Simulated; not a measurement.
Molecule: 2-silyloxyethoxysilane, C₂H₁₀O₂Si₂, charge 0, multiplicity 1. SMILES: [SiH3]OCCO[SiH3]
Geometry: optimised at B3LYP-D3(BJ)/def2-TZVP.

Wanted: enthalpy of formation at 298 K, in kcal/mol. Terms: 6-31G* and kin with 6d, 5d where marked; non-relativistic; no dispersion term unless named; no spin-orbit coupling; open shells spin-unrestricted; valence correlation only. Basis-set limits of correlation are two-point, X^-3; Hartree-Fock from the larger set. Ab initio and DFT rows: single points at B3LYP-D3(BJ) geometries, with unscaled harmonic terms from B3LYP/6-31G* at its own minima, enthalpies of formation by atomisation with measured atoms.

```json
[
 {"species": "[SiH3]OCCO[SiH3]", "coefficient": "+1", "E at B3LYP/6-31G*, Eh": "-811.70222", "E at wB97X-V/def2-TZVPD, Eh": "-811.66117", "H(298 K) - E, kcal/mol": "80.10"},
 {"species": "C atom", "coefficient": "-2", "E at B3LYP/6-31G*, Eh": "-37.84628", "E at wB97X-V/def2-TZVPD, Eh": "-37.84665", "H(298 K) - E, kcal/mol": "-"},
 {"species": "H atom", "coefficient": "-10", "E at B3LYP/6-31G*, Eh": "-0.50027", "E at wB97X-V/def2-TZVPD, Eh": "-0.50049", "H(298 K) - E, kcal/mol": "-"},
 {"species": "O atom", "coefficient": "-2", "E at B3LYP/6-31G*, Eh": "-75.06062", "E at wB97X-V/def2-TZVPD, Eh": "-75.06921", "H(298 K) - E, kcal/mol": "-"},
 {"species": "Si atom", "coefficient": "-2", "E at B3LYP/6-31G*, Eh": "-289.37173", "E at wB97X-V/def2-TZVPD, Eh": "-289.31750", "H(298 K) - E, kcal/mol": "-"}
]
```

The atoms take no thermal term, since their enthalpies of formation at 0 K are used: the result is the sum of coefficient times E, plus the molecule's thermal term, plus number times (enthalpy of formation minus H(298) - H(0)) over the atoms. Measured values of the atoms (G2/97 table in ASE), kcal/mol:

```tsv
atom	number	enthalpy of formation of the gas at 0 K	H(298) - H(0) of the element's standard state
C	2	169.98	0.25
H	10	51.63	1.01
O	2	58.99	1.04
Si	2	106.60	0.76
```

Coupled cluster is a level with limits of its own, used here on species with T1 under 0.025 (0.045 for open shells) and stable references: CCSD(T)/CBS(cc-pV(T+d)Z,cc-pV(Q+d)Z). Value to compare with, CCSD(T)/CBS(cc-pV(T+d)Z,cc-pV(Q+d)Z): -118.2 kcal/mol. 1 Eh = 627.5095 kcal/mol.

Question: Work the quantity out at each level, and compare with CCSD(T)/CBS(cc-pV(T+d)Z,cc-pV(Q+d)Z).

Answer: 
- B3LYP/6-31G*: the sum of coefficient times E is -2.14226 Eh, or -1344.29 kcal/mol; the thermal terms add 80.10; the atoms' measured terms add 1173.24. Result: -90.9 kcal/mol. Its difference against CCSD(T)/CBS(cc-pV(T+d)Z,cc-pV(Q+d)Z) is 27.3 kcal/mol.
- wB97X-V/def2-TZVPD: the sum of coefficient times E is -2.18955 Eh, or -1373.96 kcal/mol; the thermal terms add 80.10; the atoms' measured terms add 1173.24. Result: -120.6 kcal/mol. Its difference against CCSD(T)/CBS(cc-pV(T+d)Z,cc-pV(Q+d)Z) is -2.4 kcal/mol.
